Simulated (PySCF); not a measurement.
# Nuclear quadrupole coupling in `C#CC#CC#N`

C5HN.
Cartesian coordinates in Å at the PBE0-D3(BJ)/def2-SVP level; atoms count from 1:
```xyz
7
C5HN angstrom
C     -2.5337    0.3748    0.1479
C     -1.3308    0.1904    0.1344
C      0.0172   -0.0177    0.1197
C      1.2257   -0.2015    0.1065
C      2.5796   -0.4063    0.0895
N      3.7302   -0.5824    0.0737
H     -3.5964    0.5406    0.1594
```

Field gradients from the PBE0/pcSseg-1 density (PySCF, non-relativistic), principal values in atomic units, ordered |Vxx| ≤ |Vyy| ≤ |Vzz|:

```json
{"atom": "N6", "Vxx": "0.4783", "Vyy": "0.4783", "Vzz": "-0.9566"}
```

Task: Find the asymmetry η = (Vxx − Vyy)/Vzz and the couplings χ = eQV/h (234.96 MHz × Q in barn × V in au), with Q(14N) = 0.02044 b.

Result: 
```
atom       environment  nucleus     η  χzz (MHz)  χxx (MHz)  χyy (MHz)
  N6  nitrile nitrogen      14N  0.00     -4.594      2.297      2.297
```

The gradient is axial or nearly so (η below 0.05) at N6. 

Task: What is Vzz at N6 in SI units (1 au = 9.71736 × 10²¹ V/m²)?

Result: -0.9566 au = -9.296 × 10²¹ V/m².

Task: What couplings would deuterons (Q(2H) = 0.00286 b) have in place of the hydrogens, at this geometry?

Result: 
```csv
atom,bonded to,bond length (Å),Vzz (au),η,χzz (kHz)
H7,C1,1.076,0.3352,0.00,225
```

Isolated species at its PBE0-D3(BJ)/def2-SVP geometry, gas phase. With so small a basis the couplings can be 20 % off.

The run behind these numbers computed NMR shieldings as well. On one thread of an Intel Xeon Platinum 8375C at 2.90 GHz (shared host), this took 5.4 s of wall time and 0.45 GiB of memory at its peak.
